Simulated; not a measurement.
Relaxed structures of C₃H₃O (charge -1), singlet (PBE0-D4/def2-TZVPD; forces vanish, vibrations not checked; lower isomers may exist, and structures with a doubtful reference or unclear bonds are left out; Å). Program: an electronic-structure code. Basis: def2-TZVPPD. Cores are frozen in the correlated methods.

**Question.** Rank them by CCSD(T) energy, lowest first, and give each one's height above the lowest. Links in brackets join atoms within 1.22 times the sum of their covalent radii (1.1 for two metals). (To be estimated.)
A.
C₃H₃O ([CH3][C][C][O]), total charge -1
```
7
angstrom
C -0.2501 0.8765 -0.2720
C -0.0333 -0.4145 0.3703
C 0.4176 -1.5599 0.5279
O 0.8144 -2.6955 0.7642
H -0.6875 0.7957 -1.2839
H -0.9374 1.5310 0.2889
H 0.6764 1.4667 -0.3954
```
B.
C₃H₃O ([CH2][C][CH][O]), total charge -1
```
7
angstrom
C -0.0725 0.6088 -0.4534
C -0.1229 -0.6210 0.0215
C 0.5205 -1.5811 0.7569
O 1.2406 -2.5470 0.3972
H -0.8985 1.0626 -1.0111
H 0.2359 -1.5113 1.8429
H 0.8036 1.2663 -0.3423
```
C.
C₃H₃O ([C][C][O][CH3]), total charge -1
```
7
angstrom
C -0.2452 0.7710 -0.2015
C 0.9656 -2.3393 0.2687
C 0.3042 -1.3215 0.5252
O -0.4071 -0.2113 0.7892
H -0.5732 0.3962 -1.1804
H -0.8527 1.6361 0.0866
H 0.8084 1.0689 -0.2877
```

**Answer.** By the calculation: A (0.000 eV), B (0.499 eV), C (2.310 eV). Heights count from the lowest.

T1 diagnostic: at most 0.019.

For scale, one of the runs: CCSD(T)/def2-TZVPPD, 202 basis functions, launched by `dft run in.yaml --threads 2 --pin off --events-out ev --progress --plain --max-ram 4352MiB`. Time: 88 s of wall clock on 2 CPU threads of an Arm Neoverse V1; the host was shared. Peak host memory: 2.6 GiB.
